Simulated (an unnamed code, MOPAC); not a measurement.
Process, species as SMILES: CCCCl [1-chloropropane] -> C[CH]CCl + H atom (the C-H bond breaks)

Wanted: bond dissociation energy (enthalpy at 298 K), in kcal/mol. Set-up: PM7 with its own dispersion and hydrogen-bond terms; frozen cores in correlated levels; UHF or UKS for open shells; no dispersion term unless named; non-relativistic; no spin-orbit coupling; 6-31G* and kin with 6d, 5d where marked. Basis-set limits of correlation are two-point, X^-3; Hartree-Fock from the larger set. The bracket is a focal-point correction in the basis named. Ab initio and DFT rows: single points at B3LYP-D3(BJ) geometries (unnamed code), with unscaled harmonic terms from B3LYP/6-31G* at its own minima. Semi-empirical rows: MOPAC heats of formation at their own minima for 298 K.

```csv
species,coefficient,"E at B3LYP/6-31G* (unnamed code), Eh","E at PBE0/def2-TZVPD (unnamed code), Eh","H(298 K) - E, kcal/mol","heat of formation at PM7 (MOPAC), kcal/mol"
CCCCl,-1,-578.73997,-578.49641,64.06,-30.66
C[CH]CCl,+1,-578.07745,-577.83619,55.04,-2.96
H atom,+1,-0.50027,-0.50104,1.48,52.10
```

Coupled cluster (unnamed code) is a level with limits of its own, used here on species with T1 under 0.025 (0.045 for open shells) and stable references: RI-MP2/CBS(cc-pV(T+d)Z,cc-pV(Q+d)Z)+[CCSD(T)-MP2]/cc-pV(D+d)Z. Value to compare with, RI-MP2/CBS(cc-pV(T+d)Z,cc-pV(Q+d)Z)+[CCSD(T)-MP2]/cc-pV(D+d)Z (unnamed code): 99.1 kcal/mol. 1 Eh = 627.5095 kcal/mol.

Work the quantity out at each level, and compare with RI-MP2/CBS(cc-pV(T+d)Z,cc-pV(Q+d)Z)+[CCSD(T)-MP2]/cc-pV(D+d)Z (unnamed code).


- B3LYP/6-31G*: the sum of coefficient times E is 0.16225 Eh, or 101.81 kcal/mol; the thermal terms add -7.54. Result: 94.3 kcal/mol. Its difference against RI-MP2/CBS(cc-pV(T+d)Z,cc-pV(Q+d)Z)+[CCSD(T)-MP2]/cc-pV(D+d)Z (unnamed code) is -4.8 kcal/mol.
- PBE0/def2-TZVPD: the sum of coefficient times E is 0.15918 Eh, or 99.89 kcal/mol; the thermal terms add -7.54. Result: 92.3 kcal/mol. Its difference against RI-MP2/CBS(cc-pV(T+d)Z,cc-pV(Q+d)Z)+[CCSD(T)-MP2]/cc-pV(D+d)Z (unnamed code) is -6.8 kcal/mol.
- PM7: the sum of coefficient times heat of formation is 79.80 kcal/mol; it needs no thermal term. Its difference against RI-MP2/CBS(cc-pV(T+d)Z,cc-pV(Q+d)Z)+[CCSD(T)-MP2]/cc-pV(D+d)Z (unnamed code) is -19.3 kcal/mol.
